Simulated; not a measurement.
Program: an electronic-structure code.

The input (input.yaml):

```yaml
crystal:
  periodic: [false, false, false]
  atoms:
    - { symbol: C, position_ang: [-1.748316, 0.255717, -0.780082] }
    - { symbol: "N", position_ang: [-0.583716, -0.559985, -0.284921] }
    - { symbol: C, position_ang: [0.422094, 0.344949, 0.383337] }
    - { symbol: C, position_ang: [1.642047, -0.512097, 0.846621] }
    - { symbol: F, position_ang: [0.846513, 1.383071, -0.465219] }
    - { symbol: H, position_ang: [-1.447921, 1.107196, -1.417942] }
    - { symbol: H, position_ang: [-2.298596, 0.64892, 0.087649] }
    - { symbol: H, position_ang: [-2.419061, -0.399513, -1.354505] }
    - { symbol: H, position_ang: [-0.101162, -0.931985, -1.147492] }
    - { symbol: H, position_ang: [-0.089972, 0.783797, 1.273973] }
    - { symbol: H, position_ang: [1.29845, -1.294743, 1.532863] }
    - { symbol: H, position_ang: [2.124747, -0.982643, -0.018927] }
    - { symbol: H, position_ang: [2.375192, 0.122518, 1.359346] }
magnetization:
  spin_polarized: true
basis:
  gaussian: { orbitals: STO-3G }
hamiltonian:
  xc: cam_b3lyp
  dispersion: d4
md:
  timestep: 2.5
  n_steps: 25
  ensemble: nvt_langevin
  temperature: 100000.0
  initial_velocities: maxwell_boltzmann
  seed: 259716
  friction: 0.02
```

Command:

```bash
$ dft run input.yaml --threads 1 --pin off --max-ram 2048MiB --backend cpu --events-out ev --progress --plain --runs-dir out
```

Task: What happens when this is run, and what is wrong with the input?

Result: The starting temperature is far beyond what bonds survive. The program accepted the input, but its numbers aren't properties of this system. The run was cut off at its time limit.

```
md step     0: t =     0.00 fs  T = 92307.7 K  F+E_penalty+E_count = -7346.71547111 eV  E_kin = 155.111999 eV  (23 SCF iters)
[... lines left out ...]
Error: SIGTERM received: run cancelled behind 352 evaluations of the mean field
```

Cost: the CAM-B3LYP-D4/STO-3G dynamics run behind this (13 atoms in its input) was stopped at its time limit after 90 s of wall time on one thread of Arm Neoverse V1, with a peak memory of 0.15 GiB. The host was shared, and the program was a development build.
